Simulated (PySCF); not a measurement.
Bonds (- single, = double, # triple, : aromatic): C1-C2 1.431 Å, C2-C3 1.383 Å, C3=C4 1.387 Å, C4-Cl5 1.621 Å, C4-C2 1.413 Å. C1 carries H6, H7, H8; C3 carries H9. Formal charges: C2 +1.

Total charge +1.

Geometry: GFN2-xTB; GIAO absolute shieldings from PySCF, gas phase, non-relativistic, averaged over equivalent atoms.

At OPBE/cc-pVTZ (210 basis functions, 14 s wall time on 1 thread of an Intel Xeon 6975P-C, shared host):
```csv
atoms,σ (ppm)
C2,9.6
C4,12.9
C3,27.0
C1,175.7
Cl5,620.9
H9,21.98
H6/H7/H8,28.18
```

Question: Predict the values at PBE0/def2-TZVPP on the same geometry.

Answer: 
| atoms | σ at PBE0/def2-TZVPP | change |
| --- | --- | --- |
| C2 | -2.1 | -11.7 |
| C4 | -1.6 | -14.5 |
| C3 | 17.4 | -9.6 |
| C1 | 175.0 | -0.7 |
| Cl5 | 595.7 | -25.2 |
| H9 | 21.96 | -0.02 |
| H6/H7/H8 | 28.25 | +0.07 |

The largest change is at Cl5 (chlorine bonded to C). Cost: 222 basis functions, 15 s wall time on 1 thread of an Intel Xeon 6975P-C, shared host. The order of the carbon signals is the same at both levels.

Carbons that carry Cl, above all several Cl atoms, come out too deshielded, partly because spin–orbit coupling is missing.
